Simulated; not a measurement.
Born–Oppenheimer molecular dynamics of BFH3N (6 atoms, charge 0, multiplicity 1). It starts from a relaxed structure.

Theory: RKS BHLYP-D4/6-31G.

- ensemble: NVT, Langevin thermostat
- time step: 0.25 fs
- steps asked: 250
- set temperature: 700 K
- friction: 0.02 /fs
- seed: 97044

First frame:

```xyz
6
Properties=species:S:1:pos:R:3
B -0.029 -0.008 0.088
N -0.006 -0.001 1.475
H -0.833 -0.100 2.026
H 0.843 0.105 1.996
F 1.158 0.135 -0.591
H -1.021 -0.131 -0.539
```

(1) What does the run give?

(2) What happens to the structure?

(3) How do temperature and energy run in time?

## Answers

(1) All steps were run.

- steps done: 250
- time covered: 62.5 fs
- mean temperature over the second half: 609 K
- spread of the potential energy over the second half: 19.3 meV per atom
- mean potential energy of the second half above the start: 60.5 meV per atom

The mean temperature of the second half is 13 % below the set value. A run of 0.062 ps of so small a system gives no equilibrium averages. Limits of this set-up: no polarisation functions.

(2) The same pairs are bonded in the first frame and the last. Pairs count as bonded within 1.25 times the sum of covalent radii (0.12 Å more for H–H). Another seed would give other details.

(3) 
| time (fs) | T (K) | potential energy less start (eV) |
| --- | --- | --- |
| 0 | 583 | 0.000 |
| 3 | 389 | 0.156 |
| 6 | 212 | 0.354 |
| 9 | 255 | 0.350 |
| 12 | 480 | 0.217 |
| 15 | 571 | 0.170 |
| 18 | 577 | 0.244 |
| 21 | 378 | 0.465 |
| 24 | 638 | 0.321 |
| 27 | 886 | 0.054 |
| 30 | 568 | 0.223 |
| 33 | 302 | 0.380 |
| 36 | 426 | 0.327 |
| 39 | 624 | 0.280 |
| 42 | 615 | 0.374 |
| 45 | 560 | 0.493 |
| 48 | 401 | 0.579 |
| 51 | 496 | 0.509 |
| 54 | 717 | 0.301 |
| 57 | 934 | 0.210 |
| 60 | 798 | 0.233 |

Time of the run: 3.2 min on 1 thread of Arm Neoverse V1, with other jobs on the host, peak memory 0.079 GiB.
